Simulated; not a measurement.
Pulling on the C1–Cl2 bond in CH3Cl (SMILES CCl) (multiplicity 1 held, fragments rigid). Energies count from the point at 1.794 Å.
Geometry at that point (charge 0, multiplicity 1):
```xyz
5

C     -1.13203    -0.05804    -0.02637
Cl     0.65954     0.03382     0.01537
H     -1.42222    -0.70024    -0.85239
H     -1.47516    -0.47157     0.91713
H     -1.52253     0.94519    -0.16770
```

Restricted levels (R-, RO-) in cc, def2 and unpolarised 6-31G sets keep to the state of the molecule at rest. U- levels take the lowest unrestricted solution at each point, which mixes spins at long bonds. Active spaces are followed from a long bond inwards. Curves can end on different states.

Cores are frozen in the correlated methods.

The values were computed with an electronic-structure code (Gaussian orbitals). Each number belongs to the level named beside it.

Energies in kcal/mol.

```tsv
R (Å)	U-HF/cc-pV(T+d)Z	U-r2SCAN/cc-pV(T+d)Z	R-wB97X-V/cc-pV(T+d)Z	U-wB97X-V/cc-pV(T+d)Z	R-SCS-MP2/cc-pV(T+d)Z	FIC-MRCISD+Q on CASSCF(6,4)/cc-pV(T+d)Z
1.436	59.5	56.2	56.9	56.9	58.3	58.7
1.615	9.9	9.6	9.3	9.3	9.8	10.2
1.794	0.0	0.0	0.0	0.0	0.0	0.0
1.974	7.6	6.5	7.6	7.6	7.2	6.5
2.153	22.2	19.3	21.9	21.9	21.1	19.4
2.422	42.7	41.1	46.5	46.5	45.1	40.8
2.692	51.8	60.5	69.3	68.0	67.3	59.2
3.140	57.0	77.1	99.5	85.1	96.1	78.1
3.589	58.4	84.0	120.7	91.4	114.6	85.3
4.127	58.9	87.6	137.9	93.7	125.8	87.7
4.845	59.1	89.2	151.9	94.5	126.6	88.4
5.742	59.2	89.8	161.6	94.7	114.4	88.5
```

Doubts at one or more of the structures used: a spin-contaminated determinant (U-HF/cc-pV(T+d)Z, U-r2SCAN/cc-pV(T+d)Z, U-wB97X-V/cc-pV(T+d)Z); a restricted determinant that unrestricted orbitals would lower (R-wB97X-V/cc-pV(T+d)Z, R-SCS-MP2/cc-pV(T+d)Z); active orbitals that take no part (FIC-MRCISD+Q on CASSCF(6,4)/cc-pV(T+d)Z).

The program is a quantum-chemistry and plane-wave code.
